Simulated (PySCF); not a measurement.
Isomers of C5H8O, mass 84.058 u with the commonest isotopes. Level of theory: CAM-B3LYP/def2-SVPD in PySCF (dipole) on a GFN2-xTB geometry, gas phase. One conformer each, none proved a minimum here; rigid rotors.

Question: Order these by out-of-plane moment Σ m c² = (Ia + Ib − Ic)/2, smallest first.
A. `[O:1]=[C:2]1[CH2:3][CH2:4][CH2:5][CH2:6]1` with O1–C2–C3–C4 168°, C2–C3–C4–C5 31°, C3–C4–C5–C6 -38°, C4–C5–C6–C2 31° (cyclopentanone)
B. `[CH3:1]/[CH:2]=[C:3]1\[CH2:4][C@H:5]1[OH:6]` with C4–C5–O6–H 43°
C. `[CH2:1]=[C:2]([CH:3]=[O:4])[CH2:5][CH3:6]` with C1–C2–C3–O4 -179°, C1–C2–C5–C6 -101° (2-ethylacrolein)
D. `[CH2:1]=[CH:2]/[CH:3]=[CH:4]\[CH2:5][OH:6]` with C1–C2–C3–C4 179°, C3–C4–C5–O6 176°, C4–C5–O6–H -57°
E. `C[C@@H]1CCC1=O`

Answer: D (2.29 u·Å²), A (8.46 u·Å²), E (12.00 u·Å²), B (13.52 u·Å²), C (14.81 u·Å²).

Question: Order these by rotational constant A, smallest first.
A. `[CH2:1]=[CH:2]/[CH:3]=[CH:4]\[CH2:5][OH:6]` with C1–C2–C3–C4 179°, C3–C4–C5–O6 176°, C4–C5–O6–H -57°
B. `C[C@@H]1CCC1=O`
C. `[CH3:1]/[CH:2]=[C:3]1\[CH2:4][C@H:5]1[OH:6]` with C4–C5–O6–H 43°
D. `[CH2:1]=[C:2]([CH:3]=[O:4])[CH2:5][CH3:6]` with C1–C2–C3–O4 -179°, C1–C2–C5–C6 -101°
E. `[O:1]=[C:2]1[CH2:3][CH2:4][CH2:5][CH2:6]1` with O1–C2–C3–C4 168°, C2–C3–C4–C5 31°, C3–C4–C5–C6 -38°, C4–C5–C6–C2 31°

Answer: D (4188 MHz), B (4794 MHz), E (6748 MHz), C (8827 MHz), A (14559 MHz).

Question: Order these by dipole moment, largest first.
A. `[CH2:1]=[C:2]([CH:3]=[O:4])[CH2:5][CH3:6]` with C1–C2–C3–O4 -179°, C1–C2–C5–C6 -101°
B. `[CH2:1]=[CH:2]/[CH:3]=[CH:4]\[CH2:5][OH:6]` with C1–C2–C3–C4 179°, C3–C4–C5–O6 176°, C4–C5–O6–H -57°
C. `[CH3:1]/[CH:2]=[C:3]1\[CH2:4][C@H:5]1[OH:6]` with C4–C5–O6–H 43°
D. `C1C[C@H](C1=O)C`
E. `[O:1]=[C:2]1[CH2:3][CH2:4][CH2:5][CH2:6]1` with O1–C2–C3–C4 168°, C2–C3–C4–C5 31°, C3–C4–C5–C6 -38°, C4–C5–C6–C2 31°

Answer: E (3.36 D), D (3.17 D), A (3.04 D), C (1.98 D), B (1.61 D).

```json
{"SMILES": "C/C=C1\\C[C@H]1O", "point group": "C1", "Ia (u·Å²)": "57.25", "Ib (u·Å²)": "248.41", "Ic (u·Å²)": "278.61", "κ": "-0.94", "μa (D)": "1.80", "μb (D)": "0.57", "μc (D)": "0.60"}
{"SMILES": "C=C(C=O)CC", "point group": "C1", "Ia (u·Å²)": "120.68", "Ib (u·Å²)": "145.27", "Ic (u·Å²)": "236.32", "κ": "0.31", "μa (D)": "1.54", "μb (D)": "2.61", "μc (D)": "0.27"}
{"SMILES": "C=C/C=C\\CO", "point group": "–", "Ia (u·Å²)": "34.71", "Ib (u·Å²)": "340.41", "Ic (u·Å²)": "370.54", "κ": "-0.98", "μa (D)": "1.13", "μb (D)": "0.42", "μc (D)": "1.07"}
{"SMILES": "C[C@@H]1CCC1=O", "point group": "C1", "Ia (u·Å²)": "105.43", "Ib (u·Å²)": "127.86", "Ic (u·Å²)": "209.28", "κ": "0.29", "μa (D)": "2.14", "μb (D)": "2.32", "μc (D)": "0.20"}
{"SMILES": "O=C1CCCC1", "point group": "C2", "Ia (u·Å²)": "74.90", "Ib (u·Å²)": "149.51", "Ic (u·Å²)": "207.49", "κ": "-0.56", "μa (D)": "3.36", "μb (D)": "0.00", "μc (D)": "0.00"}
```

Time and hardware: 5 timed runs behind this (TDDFT CAM-B3LYP/def2-SVPD; inputs of 14 atoms) took 25 to 69 s of wall time each (median 29 s), on one thread (processor not recorded).
